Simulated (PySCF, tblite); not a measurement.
# CH2O2: protonation, NMR shifts, part 3 of 4

tblite 0.8.0 and PySCF 2.14.0. Atoms count from 0. The steps go on from the part before.

### Step 21. NMR shifts: GIAO PBE0/pcSseg-1

What the job is given:

```
{"job": {"kind": "nmr", "xc": "PBE0", "basis": "pcSseg-1", "pop": false}, "charge": 0, "multiplicity": 1}
O     -0.691524     1.141339     0.009501
C     -0.410855    -0.021032    -0.009581
O      0.828073    -0.509771    -0.012286
H     -1.143506    -0.855245    -0.027594
H      1.433291     0.250159     0.004598
```

Level: GIAO PBE0/pcSseg-1 NMR shielding, non-relativistic, gas phase.

Standard output:

```text
coarse grid: 4504 points
cycle   1  E = -189.3697413559  dE =  5.273e-01  |g| = 8.623e-01  |ddm| = 1.884e+00
cycle   2  E = -189.0671964108  dE =  3.025e-01  |g| = 1.542e+00  |ddm| = 1.291e+00
cycle   3  E = -189.4934787050  dE = -4.263e-01  |g| = 2.624e-01  |ddm| = 9.406e-01
cycle   4  E = -189.5052278904  dE = -1.175e-02  |g| = 6.901e-02  |ddm| = 1.670e-01
cycle   5  E = -189.5060141991  dE = -7.863e-04  |g| = 1.185e-02  |ddm| = 3.650e-02
cycle   6  E = -189.5060430743  dE = -2.888e-05  |g| = 3.146e-03  |ddm| = 8.878e-03
cycle   7  E = -189.5060449740  dE = -1.900e-06  |g| = 5.964e-04  |ddm| = 2.138e-03
final grid: 44368 points
cycle   8  E = -189.5434949566  dE = -2.411e-06  |g| = 9.979e-03  |ddm| = 1.055e-02
cycle   9  E = -189.5434601589  dE =  3.480e-05  |g| = 1.719e-02  |ddm| = 1.237e-02
cycle  10  E = -189.5435110032  dE = -5.084e-05  |g| = 2.062e-03  |ddm| = 8.655e-03
cycle  11  E = -189.5435117552  dE = -7.520e-07  |g| = 1.277e-04  |ddm| = 1.067e-03
cycle  12  E = -189.5435117581  dE = -2.909e-09  |g| = 1.963e-05  |ddm| = 8.239e-05
cycle  13  E = -189.5435117581  dE = -7.947e-11  |g| = 6.451e-06  |ddm| = 1.989e-05
converged SCF energy = -189.5435117581

GIAO shielding tensors (ppm)
atom      isotropic    diamagn.    paramagn.     s11        s22        s33       span
  0 O     -114.635     399.909    -514.544   -366.955   -233.490    256.542    623.497
  1 C       21.896     248.537    -226.641    -84.389     67.995     82.081    166.471
  2 O      118.084     392.349    -274.265    -48.004    153.496    248.760    296.763
  3 H       23.646      27.205      -3.559     20.236     23.543     27.159      6.923
  4 H       25.460      31.427      -5.967     20.816     23.315     32.249     11.433
```

It took 1.3 s on 1 thread of Arm Neoverse V1, shared host.

Shifts follow as δ = σ(reference) − σ, with reference shieldings (ppm) from runs at the same level and on the same kind of geometry: ¹H TMS 31.27, ¹³C TMS 184.4, ¹⁷O H2O 334.6. The references are single molecules in the gas phase, so shifts against H2O, NH3, PH3, H3PO4 or CFCl3 are not on the usual liquid scales and can be off by tens of ppm.

```csv
atoms,environment,σ (ppm),δ (ppm),δ scaled to CDCl3
C1,carboxylic acid carbon,21.9,162.5,157.3
H3,hydrogen on a carboxylic acid carbon,23.65,7.62,7.44
H4,hydrogen on an acid hydroxyl oxygen,25.46,5.81,–
O0,carbonyl oxygen,-114.6,449.2,–
O2,acid hydroxyl oxygen,118.1,216.5,–
```

The scaled column applies a straight-line fit of computed shieldings to shifts measured in CDCl3 (root-mean-square error 0.21 ppm for H, 2.0 ppm for C).

### Step 22. NMR shifts (CH₃O₂+, OC=[OH+]): GIAO PBE0/pcSseg-1

What the job is given:

```
{"job": {"kind": "nmr", "xc": "PBE0", "basis": "pcSseg-1", "pop": false}, "charge": 1, "multiplicity": 1}
O     -0.167860    -0.091732     0.919983
C     -0.406762     0.401524    -0.220007
O      0.510876     0.924212    -0.900664
H     -1.410659     0.402076    -0.674721
H      1.397546     0.913893    -0.478499
H     -0.940703    -0.476674     1.378013
```

Level: GIAO PBE0/pcSseg-1 NMR shielding, non-relativistic, gas phase.

Standard output:

```text
coarse grid: 5120 points
cycle   1  E = -189.7129550714  dE =  9.176e-01  |g| = 6.853e-01  |ddm| = 1.986e+00
cycle   2  E = -189.6176012803  dE =  9.535e-02  |g| = 1.023e+00  |ddm| = 7.540e-01
cycle   3  E = -189.7997677007  dE = -1.822e-01  |g| = 5.445e-02  |ddm| = 4.610e-01
cycle   4  E = -189.8001047581  dE = -3.371e-04  |g| = 3.220e-02  |ddm| = 3.620e-02
cycle   5  E = -189.8002614271  dE = -1.567e-04  |g| = 1.170e-02  |ddm| = 2.022e-02
cycle   6  E = -189.8002853476  dE = -2.392e-05  |g| = 1.075e-03  |ddm| = 5.908e-03
cycle   7  E = -189.8002855768  dE = -2.292e-07  |g| = 3.083e-04  |ddm| = 8.417e-04
final grid: 49744 points
cycle   8  E = -189.8357314378  dE = -9.223e-06  |g| = 7.813e-03  |ddm| = 9.850e-03
cycle   9  E = -189.8357189394  dE =  1.250e-05  |g| = 1.152e-02  |ddm| = 8.054e-03
cycle  10  E = -189.8357414940  dE = -2.255e-05  |g| = 2.095e-04  |ddm| = 4.933e-03
cycle  11  E = -189.8357414985  dE = -4.478e-09  |g| = 1.430e-04  |ddm| = 1.625e-04
cycle  12  E = -189.8357415020  dE = -3.509e-09  |g| = 3.777e-05  |ddm| = 8.144e-05
cycle  13  E = -189.8357415023  dE = -2.446e-10  |g| = 8.222e-06  |ddm| = 2.285e-05
converged SCF energy = -189.8357415023

GIAO shielding tensors (ppm)
atom      isotropic    diamagn.    paramagn.     s11        s22        s33       span
  0 O       77.641     390.860    -313.219   -146.930    133.378    246.475    393.405
  1 C        0.502     248.981    -248.479    -58.414    -37.584     97.504    155.917
  2 O       84.639     386.261    -301.623    -89.571     91.227    252.259    341.830
  3 H       22.694      25.081      -2.387     19.513     23.139     25.430      5.917
  4 H       21.415      27.811      -6.395     17.604     19.050     27.591      9.987
  5 H       21.028      27.278      -6.250     17.688     18.490     26.906      9.218
```

Run time: 1.6 s. Hardware: 1 thread of Arm Neoverse V1, shared host.

Shifts follow as δ = σ(reference) − σ, with reference shieldings (ppm) from runs at the same level and on the same kind of geometry: ¹H TMS 31.27, ¹³C TMS 184.4, ¹⁷O H2O 334.6. The references are single molecules in the gas phase, so shifts against H2O, NH3, PH3, H3PO4 or CFCl3 are not on the usual liquid scales and can be off by tens of ppm. Atoms listed in one row are averaged.

```csv
atoms,environment,σ (ppm),δ (ppm)
C1,"carbon bonded to 2 O, H",0.5,183.9
"H4, H5",hydrogen on an oxygen bonded to C,21.22,10.05
H3,hydrogen on a carbon bonded to 2 O,22.69,8.57
"O0, O2","oxygen bonded to C, H",81.1,253.4
```

### Step 23. NMR shifts (CH3O2+, O=C[OH2+]): GIAO PBE0/pcSseg-1

What the job is given:

```
{"job": {"kind": "nmr", "xc": "PBE0", "basis": "pcSseg-1", "pop": false}, "charge": 1, "multiplicity": 1}
O     -0.757538     1.140292     0.152857
C     -0.607888     0.020377    -0.035511
O      0.887144    -0.487967    -0.087387
H     -1.228108    -0.870358    -0.229595
H      1.593134     0.148441     0.154062
H      1.149163    -1.427132    -0.001968
```

Level: GIAO PBE0/pcSseg-1 NMR shielding, non-relativistic, gas phase.

Standard output:

```text
coarse grid: 5120 points
cycle   1  E = -189.6289990438  dE =  8.003e-01  |g| = 7.914e-01  |ddm| = 1.968e+00
cycle   2  E = -189.1297488776  dE =  4.993e-01  |g| = 1.823e+00  |ddm| = 1.308e+00
cycle   3  E = -189.7507370742  dE = -6.210e-01  |g| = 2.133e-01  |ddm| = 9.529e-01
cycle   4  E = -189.7570921732  dE = -6.355e-03  |g| = 8.786e-02  |ddm| = 1.357e-01
cycle   5  E = -189.7584170254  dE = -1.325e-03  |g| = 5.896e-03  |ddm| = 4.237e-02
cycle   6  E = -189.7584231937  dE = -6.168e-06  |g| = 1.182e-03  |ddm| = 3.306e-03
final grid: 49744 points
cycle   7  E = -189.7959143684  dE = -3.008e-06  |g| = 1.151e-02  |ddm| = 1.270e-02
cycle   8  E = -189.7958415793  dE =  7.279e-05  |g| = 2.324e-02  |ddm| = 1.501e-02
cycle   9  E = -189.7959369179  dE = -9.534e-05  |g| = 2.281e-03  |ddm| = 1.083e-02
cycle  10  E = -189.7959378242  dE = -9.063e-07  |g| = 1.800e-04  |ddm| = 1.112e-03
cycle  11  E = -189.7959378298  dE = -5.516e-09  |g| = 5.168e-05  |ddm| = 1.323e-04
cycle  12  E = -189.7959378303  dE = -5.725e-10  |g| = 1.234e-05  |ddm| = 3.865e-05
converged SCF energy = -189.7959378303

GIAO shielding tensors (ppm)
atom      isotropic    diamagn.    paramagn.     s11        s22        s33       span
  0 O     -141.710     394.639    -536.349   -402.599   -181.565    159.034    561.633
  1 C       46.725     250.401    -203.676    -89.442     20.917    208.700    298.141
  2 O      173.103     392.897    -219.793     64.125    153.307    301.877    237.752
  3 H       23.718      24.433      -0.715     19.596     22.936     28.623      9.028
  4 H       23.521      27.646      -4.126     18.290     19.274     32.998     14.707
  5 H       22.989      27.147      -4.159     18.067     18.590     32.308     14.241
```

It took 1.5 s on 1 thread of Arm Neoverse V1, shared host.

Shifts follow as δ = σ(reference) − σ, with reference shieldings (ppm) from runs at the same level and on the same kind of geometry: ¹H TMS 31.27, ¹³C TMS 184.4, ¹⁷O H2O 334.6. The references are single molecules in the gas phase, so shifts against H2O, NH3, PH3, H3PO4 or CFCl3 are not on the usual liquid scales and can be off by tens of ppm. Atoms listed in one row are averaged.

```csv
atoms,environment,σ (ppm),δ (ppm)
C1,carbonyl carbon,46.7,137.7
"H4, H5",hydrogen on an oxygen bonded to C,23.25,8.01
H3,hydrogen on a carbonyl carbon,23.72,7.55
O0,carbonyl oxygen,-141.7,476.3
O2,"oxygen bonded to C, 2 H",173.1,161.5
```

### Step 24. Spectra of the species

What the job is given:

```
{"job": {"kind": "pa", "geom": {"xc": "PBE0", "basis": "def2-SVP", "d3": "d3bj", "grid": 1}, "hess": 1, "level": {"xc": "wB97X", "basis": "def2-TZVP", "d3": "d3bj", "solvents": ["methanol"]}, "spectra": true}, "charge": 0, "multiplicity": 1}
O     -0.691524     1.141339     0.009501
C     -0.410855    -0.021032    -0.009581
O      0.828073    -0.509771    -0.012286
H     -1.143506    -0.855245    -0.027594
H      1.433291     0.250159     0.004598
```

Standard output:

```text
nmr O=CO +0: GIAO PBE0/pcSseg-1 NMR shielding, non-relativistic, gas phase
nmr OC=[OH+] +1: GIAO PBE0/pcSseg-1 NMR shielding, non-relativistic, gas phase
nmr O=C[OH2+] +1: GIAO PBE0/pcSseg-1 NMR shielding, non-relativistic, gas phase
```

Wall time 4.5 s (1 thread of Arm Neoverse V1, shared host).

This step only lists the spectra that were run on the species above.

### Step 25. Single point (CH₂O₂): HF/def2-TZVP

Geometry: PBE0-D3(BJ)/def2-SVP.

What the job is given:

```
{"job": {"kind": "sp", "xc": "HF", "basis": "def2-TZVP", "grid": 3}, "charge": 0, "multiplicity": 1}
O     -0.691524     1.141339     0.009501
C     -0.410855    -0.021032    -0.009581
O      0.828073    -0.509771    -0.012286
H     -1.143506    -0.855245    -0.027594
H      1.433291     0.250159     0.004598
```

Standard output:

```text
final grid: 61904 points
cycle   1  E = -188.7257317497  dE =  5.545e-01  |g| = 7.724e-01  |ddm| = 1.633e+00
cycle   2  E = -188.7945800756  dE = -6.885e-02  |g| = 5.660e-01  |ddm| = 6.263e-01
cycle   3  E = -188.8472958136  dE = -5.272e-02  |g| = 6.146e-02  |ddm| = 2.683e-01
cycle   4  E = -188.8484029330  dE = -1.107e-03  |g| = 3.092e-02  |ddm| = 5.161e-02
cycle   5  E = -188.8486759130  dE = -2.730e-04  |g| = 8.785e-03  |ddm| = 2.731e-02
cycle   6  E = -188.8487276912  dE = -5.178e-05  |g| = 4.208e-03  |ddm| = 1.240e-02
cycle   7  E = -188.8487415923  dE = -1.390e-05  |g| = 1.410e-03  |ddm| = 7.666e-03
cycle   8  E = -188.8487429313  dE = -1.339e-06  |g| = 3.379e-04  |ddm| = 2.562e-03
cycle   9  E = -188.8487429894  dE = -5.813e-08  |g| = 5.956e-05  |ddm| = 5.132e-04
cycle  10  E = -188.8487429916  dE = -2.171e-09  |g| = 1.599e-05  |ddm| = 9.768e-05
converged SCF energy = -188.8487429916
```

Wall time 0.37 s (1 thread of Arm Neoverse V1, shared host).

### Step 26. Single point (CH₃O₂+, OC=[OH+]): HF/def2-TZVP

Geometry: PBE0-D3(BJ)/def2-SVP.

What the job is given:

```
{"job": {"kind": "sp", "xc": "HF", "basis": "def2-TZVP", "grid": 3}, "charge": 1, "multiplicity": 1}
O     -0.167860    -0.091732     0.919983
C     -0.406762     0.401524    -0.220007
O      0.510876     0.924212    -0.900664
H     -1.410659     0.402076    -0.674721
H      1.397546     0.913893    -0.478499
H     -0.940703    -0.476674     1.378013
```

Standard output:

```text
final grid: 71712 points
cycle   1  E = -189.0439261016  dE =  1.041e+00  |g| = 6.859e-01  |ddm| = 1.660e+00
cycle   2  E = -189.1325423858  dE = -8.862e-02  |g| = 3.337e-01  |ddm| = 5.496e-01
cycle   3  E = -189.1522080606  dE = -1.967e-02  |g| = 6.439e-02  |ddm| = 1.681e-01
cycle   4  E = -189.1530713187  dE = -8.633e-04  |g| = 1.667e-02  |ddm| = 4.966e-02
cycle   5  E = -189.1531458384  dE = -7.452e-05  |g| = 3.330e-03  |ddm| = 1.474e-02
cycle   6  E = -189.1531507817  dE = -4.943e-06  |g| = 9.534e-04  |ddm| = 3.833e-03
cycle   7  E = -189.1531512116  dE = -4.299e-07  |g| = 3.602e-04  |ddm| = 1.072e-03
cycle   8  E = -189.1531512596  dE = -4.802e-08  |g| = 1.682e-04  |ddm| = 3.023e-04
cycle   9  E = -189.1531512711  dE = -1.142e-08  |g| = 2.972e-05  |ddm| = 1.685e-04
cycle  10  E = -189.1531512716  dE = -5.518e-10  |g| = 6.153e-06  |ddm| = 3.970e-05
converged SCF energy = -189.1531512716
```

Run time: 0.44 s. Hardware: 1 thread of Arm Neoverse V1, shared host.

### Step 27. Single point (CH3O2+, O=C[OH2+]): HF/def2-TZVP

Geometry: PBE0-D3(BJ)/def2-SVP.

What the job is given:

```
{"job": {"kind": "sp", "xc": "HF", "basis": "def2-TZVP", "grid": 3}, "charge": 1, "multiplicity": 1}
O     -0.757538     1.140292     0.152857
C     -0.607888     0.020377    -0.035511
O      0.887144    -0.487967    -0.087387
H     -1.228108    -0.870358    -0.229595
H      1.593134     0.148441     0.154062
H      1.149163    -1.427132    -0.001968
```

Standard output:

```text
final grid: 71712 points
cycle   1  E = -188.9596435832  dE =  8.204e-01  |g| = 7.688e-01  |ddm| = 1.671e+00
cycle   2  E = -189.0337828244  dE = -7.414e-02  |g| = 6.413e-01  |ddm| = 6.924e-01
cycle   3  E = -189.1039998124  dE = -7.022e-02  |g| = 7.732e-02  |ddm| = 2.888e-01
cycle   4  E = -189.1057815507  dE = -1.782e-03  |g| = 2.670e-02  |ddm| = 6.038e-02
cycle   5  E = -189.1061381711  dE = -3.566e-04  |g| = 1.164e-02  |ddm| = 2.759e-02
cycle   6  E = -189.1062301762  dE = -9.201e-05  |g| = 6.173e-03  |ddm| = 1.305e-02
cycle   7  E = -189.1062630842  dE = -3.291e-05  |g| = 2.156e-03  |ddm| = 9.954e-03
cycle   8  E = -189.1062667815  dE = -3.697e-06  |g| = 3.482e-04  |ddm| = 4.006e-03
cycle   9  E = -189.1062668531  dE = -7.165e-08  |g| = 6.104e-05  |ddm| = 5.198e-04
cycle  10  E = -189.1062668550  dE = -1.904e-09  |g| = 1.574e-05  |ddm| = 8.573e-05
converged SCF energy = -189.1062668550
```

Wall time 0.44 s (1 thread of Arm Neoverse V1, shared host).

### Step 28. Protonation: HF/def2-TZVP

This step combines the energies above: geometries from PBE0-D3(BJ)/def2-SVP, zero-point and thermal terms from PBE0-D3(BJ)/def2-SVP.

What the job is given:

```
{"job": {"kind": "pa", "geom": {"xc": "PBE0", "basis": "def2-SVP", "d3": "d3bj", "grid": 1}, "hess": 1, "level": {"xc": "HF", "basis": "def2-TZVP", "grid": 3}}, "charge": 0, "multiplicity": 1}
O     -0.691524     1.141339     0.009501
C     -0.410855    -0.021032    -0.009581
O      0.828073    -0.509771    -0.012286
H     -1.143506    -0.855245    -0.027594
H      1.433291     0.250159     0.004598
```

Output (the driver's rows laid out field by field):

```text
protonation site by site, HF/def2-TZVP // PBE0-D3(BJ)/def2-SVP

row 1
  formula                 CH3O2
  charge                  1
  multiplicity            1
  smiles                  OC=[OH+]
  kept                    yes
  pieces                  1
  point_group             Cs
  atom                    0
  element                 O
  electronic              799.22
  enthalpy                771.41
  free_energy             739.68
  share_gas               1.0

row 2
  formula                 CH3O2
  charge                  1
  multiplicity            1
  smiles                  O=C[OH2+]
  kept                    yes
  pieces                  1
  point_group             C1
  atom                    2
  element                 O
  electronic              676.13
  enthalpy                656.0
  free_energy             629.21
  share_gas               4.431e-20
```

Run time: 1.4 s. Hardware: 1 thread of Arm Neoverse V1, shared host.

Energy given off on adding a proton (kJ/mol, gas phase, 298 K for the thermal columns):

```csv
site,product,electronic,enthalpy,free energy
O0,OC=[OH+],799.2,771.4,739.7
O2,O=C[OH2+],676.1,656.0,629.2
```

### Step 29. Single point (CH₂O₂): wB97M-D3(BJ)/def2-TZVP

Geometry: PBE0-D3(BJ)/def2-SVP.

What the job is given:

```
{"job": {"kind": "sp", "xc": "wB97M", "basis": "def2-TZVP", "d3": "d3bj", "grid": 3}, "charge": 0, "multiplicity": 1}
O     -0.691524     1.141339     0.009501
C     -0.410855    -0.021032    -0.009581
O      0.828073    -0.509771    -0.012286
H     -1.143506    -0.855245    -0.027594
H      1.433291     0.250159     0.004598
```

Standard output:

```text
coarse grid: 20488 points
cycle   1  E = -189.7299376154  dE =  5.433e-01  |g| = 9.113e-01  |ddm| = 1.669e+00
cycle   2  E = -189.6546253059  dE =  7.531e-02  |g| = 1.193e+00  |ddm| = 9.972e-01
cycle   3  E = -189.8869563367  dE = -2.323e-01  |g| = 1.219e-01  |ddm| = 5.703e-01
cycle   4  E = -189.8890157797  dE = -2.059e-03  |g| = 5.561e-02  |ddm| = 7.137e-02
cycle   5  E = -189.8895413960  dE = -5.256e-04  |g| = 7.848e-03  |ddm| = 2.921e-02
cycle   6  E = -189.8895617721  dE = -2.038e-05  |g| = 1.893e-03  |ddm| = 8.774e-03
cycle   7  E = -189.8895640432  dE = -2.271e-06  |g| = 4.408e-04  |ddm| = 3.652e-03
final grid: 61904 points
cycle   8  E = -189.8895426665  dE = -1.458e-07  |g| = 2.620e-04  |ddm| = 1.050e-03
cycle   9  E = -189.8895426861  dE = -1.959e-08  |g| = 3.304e-04  |ddm| = 3.589e-04
cycle  10  E = -189.8895427044  dE = -1.825e-08  |g| = 5.602e-05  |ddm| = 1.697e-04
cycle  11  E = -189.8895427080  dE = -3.636e-09  |g| = 3.289e-05  |ddm| = 1.782e-04
converged SCF energy = -189.8895427080
```

It took 3.1 s on 1 thread of Arm Neoverse V1, shared host.

(Continued in part 4 of 4.)
